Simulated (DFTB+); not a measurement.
# C4H7O− (SMILES C/C=C\C[O-]): a chain of runs, part 2 of 2

DFTB+ 25.1. The steps go on from the part before.

## Step 3: Energy and gradient at DFTB2 (run 2)

The input, geo.gen:

```
12 C
C O H
   1  1     -1.263270      0.645900      0.765160
   2  1      0.168110      0.305820      1.030410
   3  1      0.959240     -0.244360      0.120480
   4  1      0.608520     -0.640670     -1.320870
   5  2     -0.585180     -0.435370     -1.798130
   6  3     -1.444360      1.717670      0.887930
   7  3     -1.451770      0.343970     -0.272470
   8  3     -1.931460      0.110980      1.446540
   9  3      0.550580      0.534840      2.032180
  10  3      1.995090     -0.465550      0.383920
  11  3      0.942190     -1.750440     -1.350320
  12  3      1.452320     -0.122780     -1.924840
```

The input, dftb_in.hsd:

```
# DFTB2 energy and gradient
Geometry = GenFormat {
  <<< "geo.gen"
}

Hamiltonian = DFTB {
  SCC = Yes
  SlaterKosterFiles = Type2FileNames {
    Prefix = "slakos/"
    Separator = ""
    Suffix = ".spl"
    LowerCaseTypeName = Yes
  }
  MaxAngularMomentum {
    C = "p"
    O = "p"
    H = "s"
  }
  Charge = -1
  MaxSCCIterations = 100
  Mixer = Anderson {}
}

Analysis {
  PrintForces = Yes
}

Options {
  WriteResultsTag = Yes
}

ParserOptions {
  ParserVersion = 14
}
```

Command:

```bash
$ dftb+ > run.log
```

Standard output:

```text
|  DFTB+ development version (commit: a23bfb2)

Reading input file 'dftb_in.hsd'
Parser version: 14

--------------------------------------------------------------------------------
Reading SK-files:
./slakos/cc.spl
./slakos/co.spl
./slakos/ch.spl
./slakos/oo.spl
./slakos/oh.spl
./slakos/hh.spl
Done.

Processed input in HSD format written to 'dftb_pin.hsd'

Starting initialization...
--------------------------------------------------------------------------------
WARNING!
-> Dipole printed for a charged system : origin dependent quantity
OpenMP threads:              1
Chosen random seed:          10038511
Current stacksize:           unlimited
Mode:                        Static calculation
Self consistent charges:     Yes
SCC-tolerance:                 0.100000E-04
Max. scc iterations:                    100
Shell resolved Hubbard:      No
Spin polarisation:           No
Nr. of up electrons:            15.000000
Nr. of down electrons:          15.000000
Periodic boundaries:         No
Electronic solver:           Relatively robust
Mixer:                       Anderson mixer
Mixing parameter:                  0.050000
Nr. of chrg. vectors to mix:              4
Max. SCC-cycles:                        100
Electronic temperature:              0.100000E-07 H      0.272114E-06 eV
Initial charges:             Set automatically (system chrg:  -0.100E+01)
Included shells:             C:  s, p
                             O:  s, p
                             H:  s
Extra options:
                             Mulliken analysis
                             Force calculation
Force type                   original

--------------------------------------------------------------------------------

***  Geometry step: 0

 iSCC Total electronic   Diff electronic      SCC error
    1   -0.12973315E+02    0.00000000E+00    0.88672344E+00
    2   -0.12974477E+02   -0.12973315E+02    0.87381215E+00
    3   -0.13010549E+02   -0.11621676E-02    0.10913316E+00
    4   -0.13012411E+02   -0.36072332E-01    0.10205635E+00
    5   -0.13006509E+02   -0.18620273E-02    0.22015724E+00
    6   -0.13013392E+02    0.59023519E-02    0.18486073E-01
    7   -0.13013389E+02   -0.68829933E-02    0.16912790E-01
    8   -0.13013375E+02    0.32866249E-05    0.17226614E-01
    9   -0.13013406E+02    0.13493837E-04    0.65189831E-02
   10   -0.13013407E+02   -0.30783125E-04    0.56579739E-02
   11   -0.13013410E+02   -0.13566647E-05    0.48471476E-03
   12   -0.13013410E+02   -0.29976261E-05    0.45139179E-03
   13   -0.13013410E+02   -0.41116230E-08    0.33210231E-04
   14   -0.13013410E+02   -0.85511775E-08    0.30186237E-04
   15   -0.13013410E+02   -0.26837199E-10    0.86851493E-05

Total Energy:                      -12.7619535648 H         -347.2704 eV
Extrapolated to 0K:                -12.7619535648 H         -347.2704 eV
Total Mermin free energy:          -12.7619535648 H         -347.2704 eV
Force related energy:              -12.7619535648 H         -347.2704 eV

--------------------------------------------------------------------------------
--------------------------------------------------------------------------------
SCC                                    +       0.01 ( 83.5%)       0.01 ( 86.7%)
--------------------------------------------------------------------------------
Missing                                +       0.00 ( 16.5%)       0.00 ( 13.3%)
Total                                  =       0.01 (100.0%)       0.01 (100.0%)
--------------------------------------------------------------------------------
```

detailed.out:

```text
Fermi distribution function

Calculation with static geometry

********************************************************************************
 iSCC Total electronic   Diff electronic      SCC error
   15   -0.13013410E+02   -0.26837199E-10    0.86851493E-05
********************************************************************************

 Total charge:    -1.00000000

 Atomic gross charges (e)
 Atom           Charge
    1      -0.19034768
    2      -0.11630881
    3      -0.14348205
    4       0.30063839
    5      -0.79167367
    6       0.01348313
    7       0.13738101
    8       0.01321021
    9      -0.00016895
   10       0.00527043
   11      -0.11345783
   12      -0.11454417

Nr. of electrons (up):     30.00000000
Atom populations (up)
 Atom       Population
    1       4.19034768
    2       4.11630881
    3       4.14348205
    4       3.69936161
    5       6.79167367
    6       0.98651687
    7       0.86261899
    8       0.98678979
    9       1.00016895
   10       0.99472957
   11       1.11345783
   12       1.11454417

l-shell populations (up)
 Atom Sh.   l       Population
    1   1   0       1.24649640
    1   2   1       2.94385128
    2   1   0       1.20354787
    2   2   1       2.91276094
    3   1   0       1.24597985
    3   2   1       2.89750220
    4   1   0       1.12995403
    4   2   1       2.56940757
    5   1   0       1.77652284
    5   2   1       5.01515083
    6   1   0       0.98651687
    7   1   0       0.86261899
    8   1   0       0.98678979
    9   1   0       1.00016895
   10   1   0       0.99472957
   11   1   0       1.11345783
   12   1   0       1.11454417

Orbital populations (up)
 Atom Sh.   l   m       Population  Label
    1   1   0   0       1.24649640  s
    1   2   1  -1       0.93617748  p_y
    1   2   1   0       1.04734745  p_z
    1   2   1   1       0.96032635  p_x
    2   1   0   0       1.20354787  s
    2   2   1  -1       1.06406776  p_y
    2   2   1   0       0.92406075  p_z
    2   2   1   1       0.92463243  p_x
    3   1   0   0       1.24597985  s
    3   2   1  -1       0.97064132  p_y
    3   2   1   0       1.00671878  p_z
    3   2   1   1       0.92014210  p_x
    4   1   0   0       1.12995403  s
    4   2   1  -1       0.87144700  p_y
    4   2   1   0       0.84756810  p_z
    4   2   1   1       0.85039247  p_x
    5   1   0   0       1.77652284  s
    5   2   1  -1       1.84895464  p_y
    5   2   1   0       1.77418547  p_z
    5   2   1   1       1.39201072  p_x
    6   1   0   0       0.98651687  s
    7   1   0   0       0.86261899  s
    8   1   0   0       0.98678979  s
    9   1   0   0       1.00016895  s
   10   1   0   0       0.99472957  s
   11   1   0   0       1.11345783  s
   12   1   0   0       1.11454417  s

Fermi level:                         0.1492155132 H            4.0604 eV
Band energy:                        -4.9799180869 H         -135.5105 eV
TS:                                  0.0000000000 H            0.0000 eV
Band free energy (E-TS):            -4.9799180869 H         -135.5105 eV
Extrapolated E(0K):                 -4.9799180869 H         -135.5105 eV
Input / Output electrons (q):     30.0000000000     30.0000000000

Energy H0:                         -13.2026673533 H         -359.2629 eV
Energy SCC:                          0.1892570103 H            5.1499 eV
Total Electronic energy:           -13.0134103430 H         -354.1129 eV
Repulsive energy:                    0.2514567782 H            6.8425 eV
Total energy:                      -12.7619535648 H         -347.2704 eV
Extrapolated to 0:                 -12.7619535648 H         -347.2704 eV
Total Mermin free energy:          -12.7619535648 H         -347.2704 eV
Force related energy:              -12.7619535648 H         -347.2704 eV

Non-constrained calculation

SCC converged

Total Forces
    1      0.013448883031     -0.003096092093      0.002513554752
    2     -0.017994656670      0.008365544107      0.008822567929
    3      0.005343725812     -0.005534509565     -0.011628045860
    4     -0.017481832175      0.005428236447     -0.000655520080
    5     -0.024435925685      0.007772896067      0.000674930764
    6     -0.002680162146      0.007460733591      0.001727161236
    7     -0.001857504743     -0.004600790233     -0.014845578871
    8     -0.005557233872     -0.002553189250      0.005098633363
    9      0.004279280905      0.002640472145      0.011381413222
   10      0.011090179571     -0.000934585474      0.007074207876
   11      0.013561239088     -0.021625595328     -0.000136417614
   12      0.022284006884      0.006676879585     -0.010026906718

Maximal derivative component:        0.244359E-01 au

Warning: dipole moment is not defined absolutely!
Dipole moment:    0.41994136    0.58696503    2.10262566 au
Dipole moment:    1.06738456    1.49191642    5.34434179 Debye
```

It took 0.08 s on 1 thread of Intel Xeon at 2.70GHz, shared host.

Run 3 isn't shown in full; the table further down has it.

## Step 4: Energy and forces at DFTB2 (run 4)

The input, mol.gen:

```
12 C
C O H
   1  1     -1.263270      0.645900      0.765160
   2  1      0.168110      0.305820      1.030410
   3  1      0.959240     -0.244360      0.120480
   4  1      0.608520     -0.640670     -1.320870
   5  2     -0.585180     -0.435370     -1.798130
   6  3     -1.444360      1.717670      0.887930
   7  3     -1.451770      0.343970     -0.272470
   8  3     -1.931460      0.110980      1.446540
   9  3      0.550580      0.534840      2.032180
  10  3      1.995090     -0.465550      0.383920
  11  3      0.942190     -1.750440     -1.350320
  12  3      1.452320     -0.122780     -1.924840
```

Changes to dftb_in.hsd since step 3:

```diff
@@ -1,4 +1,3 @@
-# DFTB2 energy and gradient
 Geometry = GenFormat {
-  <<< "geo.gen"
+  <<< "mol.gen"
 }
@@ -20,3 +19,3 @@
   MaxSCCIterations = 100
-  Mixer = Anderson {}
+  Mixer = Simple {}
 }
```

Command:

```bash
$ dftb+ > run.log
```

Standard output:

```text
|  DFTB+ development version (commit: a23bfb2)

Reading input file 'dftb_in.hsd'
Parser version: 14

--------------------------------------------------------------------------------
Reading SK-files:
./slakos/cc.spl
./slakos/co.spl
./slakos/ch.spl
./slakos/oo.spl
./slakos/oh.spl
./slakos/hh.spl
Done.

Processed input in HSD format written to 'dftb_pin.hsd'

Starting initialization...
--------------------------------------------------------------------------------
WARNING!
-> Dipole printed for a charged system : origin dependent quantity
OpenMP threads:              1
Chosen random seed:          10038697
Current stacksize:           unlimited
Mode:                        Static calculation
Self consistent charges:     Yes
SCC-tolerance:                 0.100000E-04
Max. scc iterations:                    100
Shell resolved Hubbard:      No
Spin polarisation:           No
Nr. of up electrons:            15.000000
Nr. of down electrons:          15.000000
Periodic boundaries:         No
Electronic solver:           Relatively robust
Mixer:                       Simple mixer
Mixing parameter:                  0.050000
Max. SCC-cycles:                        100
Electronic temperature:              0.100000E-07 H      0.272114E-06 eV
Initial charges:             Set automatically (system chrg:  -0.100E+01)
Included shells:             C:  s, p
                             O:  s, p
                             H:  s
Extra options:
                             Mulliken analysis
                             Force calculation
Force type                   original

--------------------------------------------------------------------------------

***  Geometry step: 0

 iSCC Total electronic   Diff electronic      SCC error
    1   -0.12973315E+02    0.00000000E+00    0.88672344E+00
    2   -0.12978990E+02   -0.12973315E+02    0.82195362E+00
    3   -0.12983903E+02   -0.56748296E-02    0.76151885E+00
    4   -0.12988150E+02   -0.49134665E-02    0.70517810E+00
    5   -0.12991814E+02   -0.42466259E-02    0.65269889E+00
    6   -0.12994969E+02   -0.36638065E-02    0.60385729E+00
    7   -0.12997682E+02   -0.31555079E-02    0.55843802E+00
    8   -0.13000011E+02   -0.27131504E-02    0.51623436E+00
    9   -0.13002007E+02   -0.23290016E-02    0.47704824E+00
   10   -0.13003716E+02   -0.19961071E-02    0.44069018E+00
   11   -0.13005175E+02   -0.17082282E-02    0.40697926E+00
   12   -0.13006421E+02   -0.14597825E-02    0.37574312E+00
   13   -0.13007483E+02   -0.12457897E-02    0.34681785E+00
   14   -0.13008387E+02   -0.10618203E-02    0.32004791E+00
   15   -0.13009156E+02   -0.90394757E-03    0.29528601E+00
   16   -0.13009809E+02   -0.76870158E-03    0.27239297E+00
   17   -0.13010363E+02   -0.65302668E-03    0.25123750E+00
   18   -0.13010833E+02   -0.55424081E-03    0.23169602E+00
   19   -0.13011231E+02   -0.46999754E-03    0.21365242E+00
   20   -0.13011568E+02   -0.39825052E-03    0.19699779E+00
   21   -0.13011854E+02   -0.33722052E-03    0.18163014E+00
   22   -0.13012095E+02   -0.28536501E-03    0.16745413E+00
   23   -0.13012299E+02   -0.24135024E-03    0.15438075E+00
   24   -0.13012471E+02   -0.20402593E-03    0.14232701E+00
   25   -0.13012617E+02   -0.17240234E-03    0.13121563E+00
   26   -0.13012740E+02   -0.14562968E-03    0.12097476E+00
   27   -0.13012844E+02   -0.12297982E-03    0.11153762E+00
[... 60 lines of this table left out ...]
   88   -0.13013410E+02   -0.10244269E-07    0.14471814E-02
   89   -0.13013410E+02   -0.89417416E-08    0.13603786E-02
   90   -0.13013410E+02   -0.78072091E-08    0.12787268E-02
   91   -0.13013410E+02   -0.68186115E-08    0.12019254E-02
   92   -0.13013410E+02   -0.59568599E-08    0.11296908E-02
   93   -0.13013410E+02   -0.52054112E-08    0.10617557E-02
   94   -0.13013410E+02   -0.45499160E-08    0.99786793E-03
   95   -0.13013410E+02   -0.39779433E-08    0.93778978E-03
   96   -0.13013410E+02   -0.34786858E-08    0.88129724E-03
   97   -0.13013410E+02   -0.30427625E-08    0.82817914E-03
   98   -0.13013410E+02   -0.26620501E-08    0.77823650E-03
   99   -0.13013410E+02   -0.23294398E-08    0.73128184E-03
  100   -0.13013410E+02   -0.20387958E-08    0.68713852E-03
ERROR!
-> SCC is NOT converged, maximal SCC iterations exceeded
ERROR STOP
```

It took 0.16 s on 1 thread of Intel Xeon at 2.70GHz, shared host.

The iterations ended before the threshold was met.

## Step 5: All runs side by side

```tsv
run	mixer	energy (Eh)	HOMO energy (eV)	LUMO energy (eV)	HOMO–LUMO gap (eV)	wall time
1	Broyden	-12.761954	3.19	4.93	1.73	0.08 s
2	Anderson	-12.761954	3.19	4.93	1.73	0.08 s
3	DIIS	-12.761954	3.19	4.93	1.73	0.08 s
4	Simple	not converged	–	–	–	0.16 s
```

## Step 6: Summary of results

What follows sums up all 2 parts.

```
                              quantity         value
            run 3, DFTB2: total energy  -12.76195 Eh
             run 3, DFTB2: HOMO energy       3.19 eV
             run 3, DFTB2: LUMO energy       4.93 eV
           run 3, DFTB2: HOMO–LUMO gap       1.73 eV
run 3, DFTB2: largest force on an atom    1.319 eV/Å
```

In words: All runs together took 0.4 s, the longest 0.16 s. 1 of the 4 runs did not end normally.
